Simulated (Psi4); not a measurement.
# H2NO (SMILES N[O]) at UHF-D4/jun-cc-pV(D+d)Z (density fitting)

What is the energy change on altering one bond length of H2NO at UHF-D4/jun-cc-pV(D+d)Z (density fitting)? 

The results are computed with Psi4 1.11.

2 further runs of the same task are left out: 1 that didn't finish, 1 set aside as unsound or not needed.

## (1) The system as given

The species is H2NO (4 atoms), meant as a doublet with charge 0. As SMILES, `N[O]`. The coordinates come from a GFN2-xTB relaxation.

Bond lengths: N1–O2 1.277 Å, N1–H3 1.017 Å, N1–H4 1.017 Å. Angles: O2–N1–H3 118.4°, O2–N1–H4 118.4°, H3–N1–H4 119.4°.

## (2) Energy and one-electron properties at UHF-D4/jun-cc-pV(D+d)Z (density fitting)

Contents of calc.py:

```python
import psi4

psi4.set_memory(1600000000)
psi4.set_num_threads(1)
psi4.core.set_output_file('psi4.out', False)

molecule = psi4.geometry("""
0 2
N     -0.015110     0.041110    -0.107550
O      0.804330     0.357230     0.819800
H     -0.968410     0.390510    -0.050090
H      0.179190    -0.788850    -0.662160
units angstrom
symmetry c1
no_reorient
no_com
""")

psi4.set_options({
    'basis': 'jun-cc-pV(D+d)Z',
    'reference': 'uhf',
})

E, wfn = psi4.energy('hf-d4', molecule=molecule, return_wfn=True)
psi4.oeprop(wfn, 'DIPOLE', 'LOWDIN_CHARGES')
print(f'hf-d4 energy: {E:.10f} Eh')
for k, v in sorted(psi4.core.scalar_variables().items()):
    print(f'{k:45s} {v:18.10f}')
```

Command:

```
$ python calc.py
```

psi4.out:

```text
[...]
  Running in c1 symmetry.
[...]
  Nuclear repulsion =   35.074734111223819
[...]
  Multiplicity = 2
[...]
  Nalpha       = 9
  Nbeta        = 8
[...]
    Number of basis functions: 46
[...]
   @DF-UHF iter   1:  -130.34217745036997   -5.97605e-01   7.80534e-03 ADIIS/DIIS
[...]
   @DF-UHF iter  12:  -130.41816928546936   -1.59363e-08   8.98105e-07 DIIS
[...]
   @S^2 Observed:                7.665095917E-01
[...]
    Orbital Energies [Eh]
    ---------------------
    Alpha Occupied:
       1A    -20.624337     2A    -15.657912     3A     -1.482837
       4A     -1.080438     5A     -0.763718     6A     -0.700769
       7A     -0.678139     8A     -0.495714     9A     -0.418528
    Alpha Virtual:
      10A      0.094412    11A      0.115487    12A      0.121733
      13A      0.153541    14A      0.235651    15A      0.251600
      16A      0.252953    17A      0.286192    18A      0.354633
      19A      0.423684    20A      0.516260    21A      0.881587
      22A      0.924270    23A      1.030988    24A      1.060684
      25A      1.100683    26A      1.319885    27A      1.351727
[...]
  @DF-UHF Final Energy:  -130.41816928546936
   => Energetics <=
    Nuclear Repulsion Energy =             35.0747341112238189
    One-Electron Energy =                -248.0959230886450939
    Two-Electron Energy =                  82.6066309234012834
    Total Energy =                       -130.4181692854693608
  UHF NO Occupations:
  HONO-2 :    7  A 1.9987084
  HONO-1 :    8  A 1.9941454
[...]
 Multipole Moments:
 ------------------------------------------------------------------------------------
     Multipole            Electronic (a.u.)      Nuclear  (a.u.)        Total (a.u.)
 ------------------------------------------------------------------------------------
 L = 1.  Multiply by 2.5417464519 to convert [e a0] to [Debye]
 Dipole X            :        -11.2833589           10.4684213           -0.8149376
 Dipole Y            :         -5.6371234            5.1915879           -0.4455355
 Dipole Z            :        -10.2944783            9.6249421           -0.6695362
 Magnitude           :                                                    1.1449471
[...]
```

Standard output:

```text
hf-d4 energy: -130.4181692855 Eh
CURRENT ENERGY                                   -130.4181692855
CURRENT REFERENCE ENERGY                         -130.4181692855
DD SOLVATION ENERGY                                 0.0000000000
DISPERSION CORRECTION ENERGY                       -0.0036112314
HF KINETIC ENERGY                                 130.2714967700
HF POTENTIAL ENERGY                              -260.6896660555
HF TOTAL ENERGY                                  -130.4145580540
HF VIRIAL RATIO                                     2.0011258988
HF-D4(BJ,EEQ)ATM DISPERSION CORRECTION ENERGY      -0.0036112314
NUCLEAR REPULSION ENERGY                           35.0747341112
ONE-ELECTRON ENERGY                              -248.0959230886
PCM POLARIZATION ENERGY                             0.0000000000
PE ENERGY                                           0.0000000000
SCF ITERATION ENERGY                             -130.4181692855
SCF ITERATIONS                                     12.0000000000
SCF TOTAL ENERGY                                 -130.4181692855
TWO-ELECTRON ENERGY                                82.6066309234
```

Run time: 2.2 s. Hardware: 1 thread of AMD EPYC 9R45 (Zen 5), shared host; peak memory 0.2 GiB.

Atomic charges (e):

```
atom  Löwdin
  N1  -0.011
  O2  -0.203
  H3  +0.107
  H4  +0.107
```

## (3) The distorted shape at the same level

Contents of h2no.in:

```
memory 1600 mb

molecule {
  0 2
  N
  O 1 1.277259
  H 1 1.016938 2 118.3824
  H 1 1.2203 3 119.36208 2 157.50924
  symmetry c1
  no_reorient
  no_com
}

set basis jun-cc-pV(D+d)Z
set reference uhf

e_tot, wfn = energy('hf-d4', return_wfn=True)
oeprop(wfn, 'DIPOLE', 'LOWDIN_CHARGES', title='HF-D4')
print_variables()
```

Command:

```
$ psi4 -i h2no.in -o h2no.out -n 1
```

h2no.out:

```text
[...]
  Running in c1 symmetry.
[...]
  Nuclear repulsion =   34.269751629262068
[...]
  Multiplicity = 2
[...]
  Nalpha       = 9
  Nbeta        = 8
[...]
    Number of basis functions: 46
[...]
   @DF-UHF iter   1:  -130.30597063605589   -6.85760e-01   8.20092e-03 ADIIS/DIIS
[...]
   @DF-UHF iter  13:  -130.38970875437394   -4.43493e-08   8.48494e-07 DIIS
[...]
   @S^2 Observed:                7.693089164E-01
[...]
    Orbital Energies [Eh]
    ---------------------
    Alpha Occupied:
       1A    -20.624514     2A    -15.674668     3A     -1.478442
       4A     -1.054476     5A     -0.731222     6A     -0.695149
       7A     -0.669227     8A     -0.482574     9A     -0.416447
    Alpha Virtual:
      10A      0.093213    11A      0.115964    12A      0.121658
      13A      0.153730    14A      0.217357    15A      0.250576
      16A      0.252705    17A      0.257715    18A      0.339084
      19A      0.425591    20A      0.518420    21A      0.822113
      22A      0.908303    23A      1.029663    24A      1.053050
      25A      1.109124    26A      1.321282    27A      1.354095
[...]
  @DF-UHF Final Energy:  -130.38970875437394
   => Energetics <=
    Nuclear Repulsion Energy =             34.2697516292620676
    One-Electron Energy =                -246.5874301347415667
    Two-Electron Energy =                  81.9316022453946573
    Total Energy =                       -130.3897087543739417
  UHF NO Occupations:
  HONO-2 :    7  A 1.9985124
  HONO-1 :    8  A 1.9935422
[...]
 Multipole Moments:
 ------------------------------------------------------------------------------------
     Multipole            Electronic (a.u.)      Nuclear  (a.u.)        Total (a.u.)
 ------------------------------------------------------------------------------------
 L = 1.  Multiply by 2.5417464519 to convert [e a0] to [Debye]
 Dipole X            :          0.1055080           -0.3573620           -0.2518540
 Dipole Y            :          0.0940793           -0.0868110            0.0072683
 Dipole Z            :          0.9802079           -2.1257443           -1.1455364
 Magnitude           :                                                    1.1729181
[...]
```

It took 2.2 s on 1 thread of AMD EPYC 9R45 (Zen 5), shared host; peak memory 0.21 GiB.

Atomic charges (e):

```
atom  Löwdin
  N1  -0.079
  O2  -0.221
  H3  +0.106
  H4  +0.194
```

## (4) Outcome

Level: UHF-D4/jun-cc-pV(D+d)Z (density fitting).

| quantity | value |
| --- | --- |
| first shape: total energy | -130.41817 Eh |
| first shape: dipole moment | 2.91 D |
| first shape: HOMO energy (highest over α and β) | -11.39 eV |
| first shape: LUMO energy (lowest over α and β) | 2.57 eV |
| first shape: dispersion energy | -9.48 kJ/mol |
| first shape: ⟨S²⟩ | 0.767 |
| distorted shape: total energy | -130.38971 Eh |
| distorted shape: dipole moment | 2.98 D |
| distorted shape: HOMO energy (highest over α and β) | -11.33 eV |
| distorted shape: LUMO energy (lowest over α and β) | 2.54 eV |
| distorted shape: dispersion energy | -9.54 kJ/mol |
| distorted shape: ⟨S²⟩ | 0.769 |
| energy change with the N1–H4 bond stretched from 1.017 to 1.220 Å | 0.774 eV |

With the N1–H4 bond stretched from 1.017 to 1.220 Å the energy rises by 0.77 eV (74.7 kJ/mol). The first shape isn't relaxed at this level, so the change isn't measured from a minimum.
